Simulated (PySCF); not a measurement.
# What binds to acetonitrile, and how strongly

Gas-phase complexes of acetonitrile, each in one structure from a short search with a few starts, optimised by PBE0-D3(BJ)/def2-SVPD or PBE0-D3(BJ)/def2-TZVPD; other ways of binding may lie lower. Energies in kcal/mol, wB97M-D3(BJ)/def2-TZVPD, counterpoise-corrected (PySCF): interaction is complex less parts frozen as they stand in it, binding adds what it costs to deform them. Contacts are written partner···acetonitrile; electrostatic, Pauli and orbital are terms of the uncorrected same energy, whose rest is dispersion or correlation.

3 other partners are left out, for which the search missed the form known or expected to bind best.

Frequency runs check only 3 of the 9 structures; these show no clear imaginary mode.

Question: Order these partners of acetonitrile by binding energy, strongest first: Zn2+, hydrogen cyanide, bromine monofluoride, Al3+, Mg2+, water, fluoride, chloride, chlorine monofluoride.

Answer: Al3+ (-294.1), Zn2+ (-142.6), Mg2+ (-115.8), fluoride (-23.1), chloride (-13.8), bromine monofluoride (-7.4), hydrogen cyanide (-6.0), chlorine monofluoride (-5.1), water (-4.8).
| partner | contact | distance (Å) | binding | interaction | electrostatic | Pauli | orbital |
| --- | --- | --- | --- | --- | --- | --- | --- |
| Al3+ | Al···N | 1.70 | -294.1 | -300.2 | -142.1 | 71.7 | -228.6 |
| Zn2+ | Zn···N | 1.83 | -142.6 | -143.5 | -118.2 | 70.9 | -95.7 |
| Mg2+ | Mg···N | 1.92 | -115.8 | -116.6 | -83.1 | 34.2 | -66.5 |
| fluoride | F···H | 1.33 | -23.1 | -30.8 | -53.9 | 73.9 | -50.2 |
| chloride | Cl···H | 2.25 | -13.8 | -14.3 | -18.8 | 14.2 | -8.9 |
| bromine monofluoride | Br···N | 2.34 | -7.4 | -8.4 | -27.4 | 39.6 | -19.9 |
| hydrogen cyanide | H···N | 2.09 | -6.0 | -6.1 | -8.5 | 6.2 | -3.2 |
| chlorine monofluoride | Cl···N | 2.40 | -5.1 | -5.8 | -16.5 | 23.2 | -11.8 |
| water | H···N | 2.39 | -4.8 | -4.9 | -6.0 | 3.8 | -1.7 |

Multiply charged ions in the gas phase bind far more strongly than in solution.

Run times: 12 timed runs behind this (inputs of 7 to 9 atoms) needed 15 s to 10 min of wall time each (median 45 s), on one thread of various AMD EPYC, Arm Neoverse and Intel Xeon processors. The hosts were shared with other jobs, which can slow a run.
